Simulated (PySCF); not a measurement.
Molecule: `C=C=CCCl`, C4H5Cl.

Bonds (- single, = double, # triple, : aromatic): C1=C2 1.307 Å, C2=C3 1.311 Å, C3-C4 1.492 Å, C4-Cl5 1.798 Å. C1 carries H6, H7; C3 carries H8; C4 carries H9, H10.

Spin–spin couplings on one PBE0-D3(BJ)/def2-SVP geometry, PySCF 2.14, gas phase, non-relativistic, equivalent pairs averaged (without the spin–dipole term); isotopes ¹³C, ¹H; basis pcJ-1.

**Question.** How do the couplings (Hz) change with the functional? Times are CPU seconds on 1 thread of an Arm Neoverse V1, shared host.

**Answer.** 
```
functional  functions  ¹J(C1,H6)  ¹J(C3,H8)  ¹J(C4,H9)  ¹J(C2,C3)  ¹J(C1,C2)  ¹J(C3,C4)  ²J(C1,C3)  core-s
       LDA        189      138.7      137.5      122.6       90.4       88.1       33.3        9.1      12
       PBE        189      164.8      163.2      146.3      102.6      101.0       44.6        8.8      17
       KT2        189      178.6      176.6      156.6       89.1       87.5       35.4        7.1      18
     B3LYP        189      180.5      178.5      160.1      112.1      110.8       53.2        8.1      14
      PBE0        189      171.5      170.1      151.9      109.4      107.5       51.8        7.0      18
     B97-2        189      163.8      161.7      144.6      107.5      106.5       50.4        7.0      18
 BHandHLYP        189      197.0      194.7      172.9      127.3      126.0       66.0        3.1      21
 CAM-B3LYP        189      178.2      176.4      157.4      110.7      109.2       53.6        8.6      31
``` Left out for a near triplet instability: HF/pcJ-1.
